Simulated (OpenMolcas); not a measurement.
**[SiH3]+ (SMILES [SiH3+]), step by step**

We compute the energy (HF/ANO-RCC-MB), then a single-point energy (CASSCF(2,2)/ANO-RCC-VDZP), then an energy scan (CASPT2(2,2)/ANO-RCC-VDZP), then an energy scan (SC-NEVPT2(2,2)/ANO-RCC-VDZP), then an energy scan (MC-PDFT[tPBE](2,2)/ANO-RCC-VDZP) of [SiH3]+. 

The results are computed with OpenMolcas 26.06.

## 1. Starting point

[SiH3]+: 4 atoms, total charge +1, spin state singlet. As SMILES, `[SiH3+]`. The coordinates come from a PBE0-D4/def2-TZVP relaxation.

Bond lengths: Si1–H2 1.472 Å, Si1–H3 1.472 Å, Si1–H4 1.472 Å. Angles: H2–Si1–H3 120.0°, H2–Si1–H4 120.0°, H3–Si1–H4 120.0°.

## 2. A single-point energy at HF/ANO-RCC-MB (DKH2) (run 1)

Input file geom.xyz:

```xyz
4

Si     0.000000     0.000000     0.000000
H      0.686900     0.675400     1.113000
H     -0.118400    -1.467200    -0.009900
H     -0.568500     0.791700    -1.103100
```

Input file step1.input:

```
&GATEWAY
  Coord
  geom.xyz
  Basis
  ANO-RCC-MB
  Group
  NoSym

&SEWARD

&SCF
  Charge
  1
  PrOrbitals
  0

&LOCALISATION
  Occupied
  Freeze
  Pipek-Mezey

&LOCALISATION
  FileOrb
  $Project.LocOrb
  Virtual
  Pipek-Mezey
```

The run is started by

```bash
$ export MOLCAS_MEM=1860
$ pymolcas step1.input > step1.log
```

What it wrote:

```text
--- Start Module: gateway ---
[...]
--- Stop Module: gateway /rc=_RC_ALL_IS_WELL_ ---
[...]
      Basis functions           12
[...]
       Convergence after   9 Iterations
[...]
::    Total SCF energy                               -290.8311703958
[...]
      Total spin, S                                     0.0000000000
[...]
      Total electronic charge=   16.000000
      Total            charge=    1.000000
[...]
      Dipole Moment (debye):
      Origin of the operator (angstrom)=   -0.0000   -0.0000    0.0000
                   X= -1.8820E-05               Y=  8.7833E-05               Z= -3.4611E-05           Total=  9.6264E-05
      Center of Charge (angstrom)
[...]
--- Start Module: localisation ---
[...]
--- Stop Module: localisation /rc=_RC_ALL_IS_WELL_ ---
--- Start Module: localisation ---
[...]
--- Stop Module: localisation /rc=_RC_ALL_IS_WELL_ ---
[...]
```

It took 1.2 s on 1 thread of Intel Xeon 6975P-C (Granite Rapids), shared host; peak memory 0.41 GiB.

## 3. The energy at CASSCF(2,2)/ANO-RCC-VDZP (DKH2) (run 2)

geom.xyz is that of step 2.

Input file step2.inp:

```
* H3Si CASSCF
>>> EXPORT MOLCAS_PRINT=2

&GATEWAY
 COORD=geom.xyz
 BASIS=ANO-RCC-MB
 GROUP=NoSym

&SEWARD

&RASSCF
 FILEORB=$CurrDir/step1.LocOrb
 ALTER=2
 1 7 8
 1 9 10
 SPIN=1
 NACTEL=2 0 0
 INACTIVE=7
 RAS2=2
 ORBLISTING=Nothing
>>> COPY $Project.RunFile RUNFIL1
>>> COPY $Project.RasOrb INPORB

&GATEWAY
 COORD=geom.xyz
 BASIS=ANO-RCC-VDZP
 GROUP=NoSym

&SEWARD
>>> COPY $Project.RunFile RUNFIL2

&EXPBAS

&RASSCF
 FILEORB=$Project.ExpOrb
 SPIN=1
 NACTEL=2 0 0
 INACTIVE=7
 RAS2=2
 ORBLISTING=Nothing
 ORBAPPEAR=Compact
```

The run is started by

```bash
$ export MOLCAS_MEM=1860
$ pymolcas step2.inp > step2.log
```

What it wrote:

```text
--- Start Module: gateway ---
[...]
--- Stop Module: gateway /rc=_RC_ALL_IS_WELL_ ---
[...]
      Basis functions           12
[...]
      Number of active orbitals                  2
[...]
      Spin quantum number                      0.0
[...]
      Active orbitals                            2
[...]
      Number of CSFs                             3
[...]
      Number of root(s) required                 1
[...]
      Convergence after  8 iterations
[...]
      printout of CI-coefficients larger than  0.05 for root  1
      energy=    -290.845245
      conf/sym  11     Coeff  Weight
             1  20   0.99357 0.98717
             3  02  -0.11326 0.01283
      Natural orbitals and occupation numbers for root  1
      sym 1:   1.974345   0.025655
      ************************************************************************************************************************
      *                                                    Final results                                                     *
[...]
::    RASSCF root number  1 Total energy:   -290.84524474
[...]
      Basis functions           33
[...]
--- Start Module: expbas ---
[...]
--- Stop Module: expbas /rc=_RC_ALL_IS_WELL_ ---
--- Start Module: rasscf ---
[...]
      Convergence after 13 iterations
[...]
      Natural orbitals and occupation numbers for root  1
      sym 1:   1.979682   0.020318
      ************************************************************************************************************************
      *                                                    Final results                                                     *
[...]
::    RASSCF root number  1 Total energy:   -290.97797797
[...]
      Total electronic charge=   16.000000
      Total            charge=    1.000000
[...]
      Dipole Moment (debye):
      Origin of the operator (angstrom)=   -0.0000   -0.0000    0.0000
                   X=  1.4424E-02               Y=  1.4281E-02               Z=  2.3369E-02           Total=  3.0953E-02
      Center of Charge (angstrom)
[...]
--- Stop Module: rasscf /rc=_RC_ALL_IS_WELL_ ---
[...]
```

Run time: 2.5 s. Hardware: 1 thread of Intel Xeon 6975P-C (Granite Rapids), shared host; peak memory 0.41 GiB.

## 4. An energy scan at CASPT2(2,2)/ANO-RCC-VDZP (DKH2, ipea shift 0.25 Eh, pt2 variant SS) (run 3)

Input file step3.input:

```
* H3Si CASPT2
>>> COPY $CurrDir/step2.RasOrb $Project.RasOrb
>>> ForEach K in (1, 2, 3, 4, 5, 6, 7, 8, 9)

&GATEWAY
 COORD = $CurrDir/point$K.xyz
 BASIS = ANO-RCC-VDZP
 GROUP = NoSym

&SEWARD

&RASSCF
 FILEORB = $Project.RasOrb
 SPIN = 1
 NACTEL = 2 0 0
 INACTIVE = 7
 RAS2 = 2
 ORBLISTING = Nothing
 ORBAPPEAR = Compact

&CASPT2
 IMAGINARY = 0.2
 FROZEN = 5
>>> EndDo
```

The run is started by

```bash
$ export MOLCAS_MEM=1860
$ pymolcas step3.input > step3.log
```

What it wrote, shortened:

```text
[...]
      Basis functions           33
[...]
      Number of active orbitals                  2
[...]
      Spin quantum number                      0.0
[...]
      Active orbitals                            2
[...]
      Number of CSFs                             3
[...]
      Number of root(s) required                 1
[...]
      Convergence after 10 iterations
[...]
      Natural orbitals and occupation numbers for root  1
      sym 1:   1.986169   0.013831
      ************************************************************************************************************************
      *                                                    Final results                                                     *
[...]
::    RASSCF root number  1 Total energy:   -290.96630975
[...]
      E2 (Variational):          -0.0705067906
[...]
::    CASPT2 Root  1     Total energy:   -291.03681654
[...]
      Convergence after  9 iterations
[...]
      Natural orbitals and occupation numbers for root  1
      sym 1:   1.979681   0.020319
      ************************************************************************************************************************
      *                                                    Final results                                                     *
[...]
      Convergence after 10 iterations
[...]
      Natural orbitals and occupation numbers for root  1
      sym 1:   1.766808   0.233192
      ************************************************************************************************************************
      *                                                    Final results                                                     *
[...]
      Convergence after  9 iterations
[...]
      Natural orbitals and occupation numbers for root  1
      sym 1:   1.547419   0.452581
      ************************************************************************************************************************
      *                                                    Final results                                                     *
[...]
      Convergence after  9 iterations
[...]
::    RASSCF root number  1 Total energy:   -290.84257215
[...]
::    CASPT2 Root  1     Total energy:   -290.90429521
[...]
      Convergence after  8 iterations
[...]
::    RASSCF root number  1 Total energy:   -290.83965838
[...]
      E2 (Variational):          -0.0611353421
[...]
::    CASPT2 Root  1     Total energy:   -290.90079372
[...]
```

Run time: 13 s. Hardware: 1 thread of Intel Xeon 6975P-C (Granite Rapids), shared host; peak memory 0.38 GiB.

The scan, from its lowest point:

| H2–Si1 (Å) | energy (kJ/mol) |
| --- | --- |
| 1.325 | 28.1 |
| 1.472 | 0.0 |
| 1.619 | 14.9 |
| 1.840 | 74.3 |
| 2.134 | 170.0 |
| 2.502 | 269.8 |
| 2.944 | 340.9 |
| 3.533 | 376.0 |
| 4.416 | 385.2 |

## 5. An energy scan at SC-NEVPT2(2,2)/ANO-RCC-VDZP (DKH2, pt2 variant SC-NEVPT2) (run 4)

Input file step4.inp:

```
>>> COPY $CurrDir/step2.RasOrb $Project.RasOrb
>>> ForEach K in (1, 2, 3, 4, 5, 6, 7, 8, 9)

&GATEWAY
  Coord=$CurrDir/point$K.xyz
  Basis=ANO-RCC-VDZP
  Group=NoSym

&SEWARD

&RASSCF
  FileOrb=$Project.RasOrb
  Spin=1
  Nactel=2 0 0
  Inactive=7
  Ras2=2
  OrbListing=Nothing
  OrbAppear=Compact

&CASPT2
  SC-NEVPT2
  Frozen=5
>>> EndDo
```

The run is started by

```bash
$ export MOLCAS_MEM=1860
$ pymolcas step4.inp > step4.log
```

What it wrote, shortened:

```text
[...]
      Basis functions           33
[...]
      Number of active orbitals                  2
[...]
      Spin quantum number                      0.0
[...]
      Active orbitals                            2
[...]
      Number of CSFs                             3
[...]
      Number of root(s) required                 1
[...]
      Convergence after 10 iterations
[...]
      Natural orbitals and occupation numbers for root  1
      sym 1:   1.986169   0.013831
      ************************************************************************************************************************
      *                                                    Final results                                                     *
[...]
::    RASSCF root number  1 Total energy:   -290.96630975
[...]
      E2 (Variational):          -0.0669827900
[...]
::    SC-NEVPT2 Root  1     Total energy:   -291.03328219
[...]
      Convergence after  9 iterations
[...]
      Natural orbitals and occupation numbers for root  1
      sym 1:   1.979681   0.020319
      ************************************************************************************************************************
      *                                                    Final results                                                     *
[...]
      Convergence after 10 iterations
[...]
      Natural orbitals and occupation numbers for root  1
      sym 1:   1.766808   0.233192
      ************************************************************************************************************************
      *                                                    Final results                                                     *
[...]
      Convergence after  9 iterations
[...]
      Natural orbitals and occupation numbers for root  1
      sym 1:   1.547419   0.452581
      ************************************************************************************************************************
      *                                                    Final results                                                     *
[...]
      Convergence after  9 iterations
[...]
::    RASSCF root number  1 Total energy:   -290.84257215
[...]
::    SC-NEVPT2 Root  1     Total energy:   -290.90333022
[...]
      Convergence after  8 iterations
[...]
::    RASSCF root number  1 Total energy:   -290.83965838
[...]
      E2 (Variational):          -0.0603965533
[...]
::    SC-NEVPT2 Root  1     Total energy:   -290.90005493
[...]
```

Run time: 13 s. Hardware: 1 thread of Intel Xeon 6975P-C (Granite Rapids), shared host; peak memory 0.38 GiB.

The scan, from its lowest point:

| H2–Si1 (Å) | energy (kJ/mol) |
| --- | --- |
| 1.325 | 29.2 |
| 1.472 | 0.0 |
| 1.619 | 14.0 |
| 1.840 | 72.4 |
| 2.134 | 167.0 |
| 2.502 | 266.1 |
| 2.944 | 336.3 |
| 3.533 | 370.4 |
| 4.416 | 379.0 |

## 6. The energy along one coordinate at MC-PDFT[tPBE](2,2)/ANO-RCC-VDZP (DKH2) (run 5)

Input file step5.inp:

```
>>> EXPORT MOLCAS_PRINT=2
>>> COPY $CurrDir/step2.RasOrb $Project.RasOrb
>>> ForEach K in (1, 2, 3, 4, 5, 6, 7, 8, 9)

&GATEWAY
  COORD = $CurrDir/point$K.xyz
  BASIS = ANO-RCC-VDZP
  GROUP = NoSym

&SEWARD

&RASSCF
  FILEORB = $Project.RasOrb
  SPIN = 1
  NACTEL = 2 0 0
  INACTIVE = 7
  RAS2 = 2
  ORBLISTING = Nothing
  ORBAPPEAR = Compact

&MCPDFT
  KSDFT = T:PBE
>>> EndDo
```

The run is started by

```bash
$ export MOLCAS_MEM=1860
$ pymolcas step5.inp > step5.log
```

What it wrote, shortened:

```text
--- Start Module: gateway ---
[...]
      Basis functions           33
[...]
      Number of active orbitals                  2
[...]
      Spin quantum number                      0.0
[...]
      Active orbitals                            2
[...]
      Number of CSFs                             3
[...]
      Number of root(s) required                 1
[...]
      Convergence after 10 iterations
[...]
      Natural orbitals and occupation numbers for root  1
      sym 1:   1.986169   0.013831
      ************************************************************************************************************************
      *                                                    Final results                                                     *
[...]
::    RASSCF root number  1 Total energy:   -290.96630975
[...]
::    MCPDFT root number  1 Total energy:   -291.36558262
[...]
      Convergence after  9 iterations
[...]
      Natural orbitals and occupation numbers for root  1
      sym 1:   1.979681   0.020319
      ************************************************************************************************************************
      *                                                    Final results                                                     *
[...]
      Convergence after 10 iterations
[...]
      Natural orbitals and occupation numbers for root  1
      sym 1:   1.766808   0.233192
      ************************************************************************************************************************
      *                                                    Final results                                                     *
[...]
      Convergence after  9 iterations
[...]
      Natural orbitals and occupation numbers for root  1
      sym 1:   1.547419   0.452581
      ************************************************************************************************************************
      *                                                    Final results                                                     *
[...]
      Convergence after  9 iterations
[...]
::    RASSCF root number  1 Total energy:   -290.84257215
[...]
::    MCPDFT root number  1 Total energy:   -291.23018098
[...]
      Convergence after  8 iterations
[...]
::    RASSCF root number  1 Total energy:   -290.83965838
[...]
      Total electronic charge=   16.000000
      Total            charge=    1.000000
[...]
::    MCPDFT root number  1 Total energy:   -291.22640231
[...]
```

It took 14 s on 1 thread of Intel Xeon 6975P-C (Granite Rapids), shared host; peak memory 0.38 GiB.

The scan, from its lowest point:

| H2–Si1 (Å) | energy (kJ/mol) |
| --- | --- |
| 1.325 | 30.9 |
| 1.472 | 0.0 |
| 1.619 | 11.9 |
| 1.840 | 67.6 |
| 2.134 | 161.4 |
| 2.502 | 264.7 |
| 2.944 | 344.3 |
| 3.533 | 386.4 |
| 4.416 | 396.3 |

## 7. Outcome

| quantity | value |
| --- | --- |
| run 1, HF/ANO-RCC-MB: total energy | -290.83117 Eh |
| run 1, HF/ANO-RCC-MB: HOMO energy | -22.06 eV |
| run 1, HF/ANO-RCC-MB: LUMO energy | -8.53 eV |
| run 1, HF/ANO-RCC-MB: HOMO–LUMO gap | 13.54 eV |
| run 2, CASSCF(2,2)/ANO-RCC-VDZP: total energy | -290.97798 Eh |
| run 3, CASPT2(2,2)/ANO-RCC-VDZP: lowest energy of the scan | -291.04752 Eh |
| run 4, SC-NEVPT2(2,2)/ANO-RCC-VDZP: lowest energy of the scan | -291.04440 Eh |
| run 5, MC-PDFT[tPBE](2,2)/ANO-RCC-VDZP: lowest energy of the scan | -291.37736 Eh |

**Reading.** Mulliken charges (run 1, HF/ANO-RCC-MB) run from +0.08 on H2 to +0.76 on Si1; they depend strongly on the basis.
